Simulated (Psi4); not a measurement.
# SCAN/STO-3G (sweep point 1) run of SiO2 (silicon dioxide molecule)

What is the vertical singlet–triplet gap of SiO2 (silicon dioxide molecule) at SCAN/STO-3G (sweep point 1)? 

The calculation is run with Psi4 1.11.

## 1. The structure to begin with

SiO2: 3 atoms, total charge 0, spin state singlet. As SMILES, `O=[Si]=O`. The shape is that of a PBE0-D4/def2-TZVP optimisation.

Bond lengths: O1–Si2 1.506 Å, Si2–O3 1.506 Å. Angles: O1–Si2–O3 180.0°.

## 2. The energy at SCAN/STO-3G (sweep point 1)

Input file job.in:

```
memory 1600 MB

molecule {
  0 1
  O      0.697730     1.229600     0.518760
  Si    -0.000010     0.000000     0.000000
  O     -0.697730    -1.229610    -0.518760
  units angstrom
  symmetry c1
}

set puream true
set scf_type pk
set dft_radial_points 99
set dft_spherical_points 590

E, wfn = energy('scan/STO-3G', return_wfn=True)
print_variables()
```

On the command line:

```sh
$ psi4 job.in job.out -n 1
```

job.out:

```text
[...]
  Running in c1 symmetry.
[...]
  Nuclear repulsion =   89.956438948079580
[...]
  Multiplicity = 1
[...]
  Nalpha       = 15
  Nbeta        = 15
[...]
    Number of basis functions: 19
[...]
   @RKS iter   1:  -434.11891494946769   -5.92767e-01   3.01492e-02 DIIS/ADIIS
[...]
   @RKS iter   8:  -434.39247516342795   -3.02239e-08   9.42090e-08 DIIS
[...]
    Orbital Energies [Eh]
    ---------------------
    Doubly Occupied:
       1A    -65.048791     2A    -18.610865     3A    -18.610048
       4A     -5.009782     5A     -3.301110     6A     -3.294653
       7A     -3.294653     8A     -0.853869     9A     -0.829786
      10A     -0.299462    11A     -0.211932    12A     -0.211932
      13A     -0.200637    14A     -0.112073    15A     -0.112073
[...]
  @RKS Final Energy:  -434.39247516342795
   => Energetics <=
    Nuclear Repulsion Energy =             89.9564389480795796
    One-Electron Energy =                -784.0802331572805315
    Two-Electron Energy =                 298.0640121488092404
    DFT Exchange-Correlation Energy =     -38.3326931030362772
    Empirical Dispersion Energy =           0.0000000000000000
    VV10 Nonlocal Energy =                  0.0000000000000000
    Total Energy =                       -434.3924751634279460
[...]
 Multipole Moments:
 ------------------------------------------------------------------------------------
     Multipole            Electronic (a.u.)      Nuclear  (a.u.)        Total (a.u.)
 ------------------------------------------------------------------------------------
 L = 1.  Multiply by 2.5417464519 to convert [e a0] to [Debye]
 Dipole X            :         -0.0000105           -0.0000001           -0.0000106
 Dipole Y            :         -0.0000002           -0.0000000           -0.0000002
 Dipole Z            :         -0.0000006           -0.0000000           -0.0000006
 Magnitude           :                                                    0.0000106
[...]
```

It took 5.1 s on 1 thread of Intel Xeon 6975P-C (Granite Rapids), shared host; peak memory 0.4 GiB.

## 3. The triplet at the same level

Input file calc.inp:

```
memory 1600 MB

molecule m {
  0 3
  O      0.697730     1.229600     0.518760
  Si    -0.000010     0.000000     0.000000
  O     -0.697730    -1.229610    -0.518760
  symmetry c1
}

set {
  basis                STO-3G
  reference            uks
  puream               true
  scf_type             pk
  dft_radial_points    99
  dft_spherical_points 590
  maxiter              100
}

energy_value = energy("scan")
```

On the command line:

```sh
$ psi4 calc.inp calc.out -n 1
```

calc.out:

```text
[...]
  Running in c1 symmetry.
[...]
  Nuclear repulsion =   89.956438948079580
[...]
  Multiplicity = 3
[...]
  Nalpha       = 16
  Nbeta        = 14
[...]
    Number of basis functions: 19
[...]
   @UKS iter   1:  -434.13274275383958   -6.06594e-01   1.95850e-02 ADIIS/DIIS
[...]
   @UKS iter   9:  -434.25886816197635   -1.44240e-09   5.56807e-07 DIIS
[...]
   @S^2 Observed:                2.034572071E+00
[...]
    Orbital Energies [Eh]
    ---------------------
    Alpha Occupied:
       1A    -64.998017     2A    -18.638491     3A    -18.637646
       4A     -4.962361     5A     -3.255171     6A     -3.247314
       7A     -3.245887     8A     -0.891529     9A     -0.870985
      10A     -0.320337    11A     -0.263097    12A     -0.235281
      13A     -0.226696    14A     -0.198395    15A     -0.145127
      16A      0.029628
    Alpha Virtual:
      17A      0.097304    18A      0.112998    19A      0.669376
    Beta Occupied:
[...]
  @UKS Final Energy:  -434.25886816197635
   => Energetics <=
    Nuclear Repulsion Energy =             89.9564389480795796
    One-Electron Energy =                -784.1636543779721933
    Two-Electron Energy =                 298.3062334210662812
    DFT Exchange-Correlation Energy =     -38.3578861531500479
    Empirical Dispersion Energy =           0.0000000000000000
    VV10 Nonlocal Energy =                  0.0000000000000000
    Total Energy =                       -434.2588681619763520
[...]
 Multipole Moments:
 ------------------------------------------------------------------------------------
     Multipole            Electronic (a.u.)      Nuclear  (a.u.)        Total (a.u.)
 ------------------------------------------------------------------------------------
 L = 1.  Multiply by 2.5417464519 to convert [e a0] to [Debye]
 Dipole X            :          0.0000132           -0.0000001            0.0000131
 Dipole Y            :          0.0000020           -0.0000000            0.0000020
 Dipole Z            :          0.0000017           -0.0000000            0.0000017
 Magnitude           :                                                    0.0000134
[...]
```

It took 6.3 s on 1 thread of Intel Xeon 6975P-C (Granite Rapids), shared host; peak memory 0.4 GiB.

## 4. Results

Level: SCAN/STO-3G (sweep point 1).

| quantity | value |
| --- | --- |
| singlet: total energy | -434.39248 Eh |
| singlet: dipole moment | 0.00 D |
| singlet: HOMO energy | -3.05 eV |
| singlet: LUMO energy | 1.66 eV |
| singlet: HOMO–LUMO gap | 4.71 eV |
| triplet: total energy | -434.25887 Eh |
| triplet: dipole moment | 0.00 D |
| triplet: HOMO energy (highest over α and β) | 0.81 eV |
| triplet: ⟨S²⟩ | 2.035 |
| vertical energy of the triplet above the singlet | 3.636 eV |

At this shape the triplet lies 3.64 eV (351 kJ/mol) above the singlet. In a minimal basis such a difference can be off by several eV, whatever the method.
